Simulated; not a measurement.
**C2H2F2 (vinylidene fluoride) at 6 levels**

We compute a comparison of 6 runs (HF/STO-3G, BHLYP/aug-cc-pVDZ, SVWN5/aug-cc-pVDZ, r2SCAN/aug-cc-pVDZ, r2SCAN0/aug-cc-pVDZ, wB97X/aug-cc-pVDZ) of C2H2F2 (vinylidene fluoride). 

The results are computed with an electronic-structure code.

47 further runs of the same task are left out: 47 set aside as unsound or not needed.

### Step 1. The system as given

C2H2F2: 6 atoms, total charge 0, spin state singlet. SMILES: `C=C(F)F`. The C2–F3 distance was set to 1.707 Å, away from the relaxed value.

Bond lengths: C1–C2 1.315 Å, C2–F4 1.313 Å, C1–H5 1.079 Å, C1–H6 1.079 Å. Angles: C1–C2–F4 125.2°, C2–C1–H5 119.7°, C2–C1–H6 119.7°, H5–C1–H6 120.6°. A long bond or contact: C2–F3 1.707 Å.

### Step 2. The energy at HF/STO-3G (run 1)

Contents of job.yaml:

```yaml
crystal:
  periodic: [false, false, false]
  atoms:
    - symbol: C
      position_ang: [0.052064, 0.461700, -0.900636]
    - symbol: C
      position_ang: [0.272964, -0.403900, 0.063864]
    - symbol: F
      position_ang: [-0.454900, -0.363600, 1.607600]
    - symbol: F
      position_ang: [1.087164, -1.431400, -0.013236]
    - symbol: H
      position_ang: [0.562164, 0.351300, -1.844636]
    - symbol: H
      position_ang: [-0.637636, 1.275500, -0.740436]
basis:
  gaussian:
    orbitals: STO-3G
hamiltonian:
  xc: hf
accuracy: high
output: {orbitals: {seedname: orbitals}}
```

The run is started by

```bash
dft run job.yaml --threads 1 --pin off --max-ram 3480MiB --events-out events.jsonl --progress --plain --runs-dir runs
```

Standard output:

```text
Warning: RAYON_NUM_THREADS=1 ignored (pool sized by the plan → 1); use --threads N
Functional definition: HF
  name "HF"
  exchange = exact_x
  correlation = 0
412 factors; integrals over basis functions are off by at most 4.2e-8 eV
mean field evaluation 1: about -7394.1393 eV, gradient 3.3e1 eV
mean field evaluation 2: about -7394.2465 eV, gradient 3.3e1 eV
mean field evaluation 4: about -7399.2402 eV, gradient 2.6e0 eV
mean field evaluation 8: about -7399.2813 eV, gradient 4.6e-4 eV
mean field -7399.28133766 eV, -271.9185737458 hartree, gradient 2.6e-8 eV, S^2 0.000000; 0 other end points of the search recorded, 0 dependent functions left out
reference -7399.28133766 eV, -271.9185737458 hartree; 16, 16 occupied and 6, 6 virtual orbitals, 412 factors
Total energy: -7399.28133766 eV, -271.9185737458 hartree
```

It took 0.14 s on 1 thread of Arm Neoverse V1, shared host.

### Step 3. A single-point energy at BHLYP/aug-cc-pVDZ (run 2)

Contents of molecule.yaml:

```yaml
crystal:
  periodic: [false, false, false]
  atoms:
    - {symbol: C, position_ang: [0.052064, 0.461700, -0.900636]}
    - {symbol: C, position_ang: [0.272964, -0.403900, 0.063864]}
    - {symbol: F, position_ang: [-0.454900, -0.363600, 1.607600]}
    - {symbol: F, position_ang: [1.087164, -1.431400, -0.013236]}
    - {symbol: H, position_ang: [0.562164, 0.351300, -1.844636]}
    - {symbol: H, position_ang: [-0.637636, 1.275500, -0.740436]}
basis:
  gaussian: {orbitals: aug-cc-pVDZ}
hamiltonian: {xc: {name: BHLYP}}
accuracy: high
output: {orbitals: {seedname: orbitals}}
```

The run is started by

```bash
dft run molecule.yaml --threads 1 --pin off --max-ram 3480MiB --events-out events.jsonl --progress --plain --runs-dir runs
```

Standard output:

```text
Warning: RAYON_NUM_THREADS=1 ignored (pool sized by the plan → 1); use --threads N
Functional definition: BHLYP
  name "BHLYP"
  parameter a = 0.5
  exchange = (1 - a)*b88_x + a*exact_x
  correlation = lyp_c
2195 factors; integrals over basis functions are off by at most 2.7e-9 eV
mean field evaluation 1: about -7530.9876 eV, gradient 4.5e1 eV
mean field evaluation 2: about -7529.5725 eV, gradient 5.5e1 eV
mean field evaluation 4: about -7535.2301 eV, gradient 2.7e0 eV
mean field evaluation 8: about -7535.2429 eV, gradient 3.8e-2 eV
mean field evaluation 16: about -7535.2429 eV, gradient 1.0e-5 eV
mean field -7535.24289817 eV, -276.9150689366 hartree, gradient 3.1e-8 eV, S^2 0.000000; 0 other end points of the search recorded, 0 dependent functions left out
reference -7535.24292882 eV, -276.9150700631 hartree; 16, 16 occupied and 94, 94 virtual orbitals, 2195 factors
Total energy: -7535.24292882 eV, -276.9150700631 hartree
```

Wall time 8.4 s (1 thread of Arm Neoverse V1, shared host); peak memory 0.34 GiB.

Runs 3 to 5 aren't shown in full; the table further down has their settings and results.

### Step 4. A single-point energy at wB97X/aug-cc-pVDZ (run 6)

molecule.yaml, as its differences from that of step 3:

```diff
@@ -11,3 +11,3 @@
   gaussian: {orbitals: aug-cc-pVDZ}
-hamiltonian: {xc: {name: BHLYP}}
+hamiltonian: {xc: {name: wB97X}}
 accuracy: high
```

The run is started by

```bash
dft run molecule.yaml --threads 1 --pin off --max-ram 3480MiB --events-out events.jsonl --progress --plain --runs-dir runs
```

Standard output:

```text
Warning: RAYON_NUM_THREADS=1 ignored (pool sized by the plan → 1); use --threads N
Functional definition: wB97X
  name "wB97X"
  parameter omega = 0.3/bohr
  parameter cx = 0.157706
  parameter cx1 = 0.726479
  parameter cx2 = 1.04760
  parameter cx3 = -5.70635
  parameter cx4 = 13.2794
  parameter css1 = -4.33879
  parameter css2 = 18.2308
  parameter css3 = -31.7430
  parameter css4 = 17.2901
  parameter cos1 = 2.37031
  parameter cos2 = -11.3995
  parameter cos3 = 6.58405
  parameter cos4 = -3.78132
  exchange = spin_sum(e_x_unif_sr(omega)*poly(b97_u_x, 1 - cx, cx1, cx2, cx3, cx4)) + cx*exact_x_sr(omega)
      + exact_x_lr(omega)
  correlation = spin_sum(e_c_pw_same_spin*poly(b97_u_same, 1, css1, css2, css3, css4))
      + integral(e_c_pw_opposite_spin*poly(b97_u_opposite, 1, cos1, cos2, cos3, cos4))
2195 factors; integrals over basis functions are off by at most 2.7e-9 eV
441 factors; integrals over basis functions are off by at most 2.0e-9 eV
mean field evaluation 1: about -7533.1084 eV, gradient 4.4e1 eV
mean field evaluation 2: about -7532.5321 eV, gradient 5.1e1 eV
mean field evaluation 4: about -7536.9976 eV, gradient 2.6e0 eV
mean field evaluation 8: about -7537.0130 eV, gradient 1.9e-1 eV
mean field evaluation 16: about -7537.0132 eV, gradient 9.0e-5 eV
mean field -7537.01321532 eV, -276.9801268920 hartree, gradient 1.0e-8 eV, S^2 0.000000; 0 other end points of the search recorded, 0 dependent functions left out
reference -7537.01320847 eV, -276.9801266404 hartree; 16, 16 occupied and 94, 94 virtual orbitals, 2195 factors
Total energy: -7537.01320847 eV, -276.9801266404 hartree
```

Wall time 23 s (1 thread of Arm Neoverse V1, shared host); peak memory 0.53 GiB.

### Step 5. Overview of the runs

```tsv
run	level	energy (Eh)	HOMO energy (eV)	LUMO energy (eV)	HOMO–LUMO gap (eV)	wall time
1	HF/STO-3G	-271.918574	-8.84	8.29	17.13	0.14 s
2	BHLYP/aug-cc-pVDZ	-276.915070	-9.92	-0.47	9.45	8.4 s
3	SVWN5/aug-cc-pVDZ	-275.067797	-7.46	-3.06	4.40	5.1 s
4	r2SCAN/aug-cc-pVDZ	-276.921702	-7.56	-2.54	5.02	13 s
5	r2SCAN0/aug-cc-pVDZ	-276.875777	-8.86	-1.42	7.43	14 s
6	wB97X/aug-cc-pVDZ	-276.980127	-11.12	0.64	11.76	23 s
```

### Step 6. Summary of results

```
            quantity          value
 run 6: total energy  -276.98013 Eh
  run 6: HOMO energy      -11.12 eV
  run 6: LUMO energy        0.64 eV
run 6: HOMO–LUMO gap       11.76 eV
```

The HOMO–LUMO gap runs from 4.40 eV (SVWN5/aug-cc-pVDZ) to 17.13 eV (HF/STO-3G). The two ends differ in method and basis. Totals of different functionals can't be ranked against each other. In run 1 the basis is minimal, so the values are rough. All runs together took 64 s, the longest 23 s.
